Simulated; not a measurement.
The gradient vanishes at this geometry of SiH3F (point group C3v).

```xyz
5

Si     0.0116     0.0200    -0.0355
F     -0.4297    -0.7443     1.3216
H     -0.4539    -0.7862    -1.2006
H      1.4979     0.1423    -0.0427
H     -0.6258     1.3683    -0.0427
```
Charge 0, spin multiplicity 1.

A frequency calculation with PBE-D3(BJ)/def2-TZVP, restricted follows. What does it show?

Minimum. Modes (cm⁻¹): 696, 697, 839, 923, 923, 955 (the lowest ones). The finite-difference Hessian keeps the D3 coordination weights fixed.
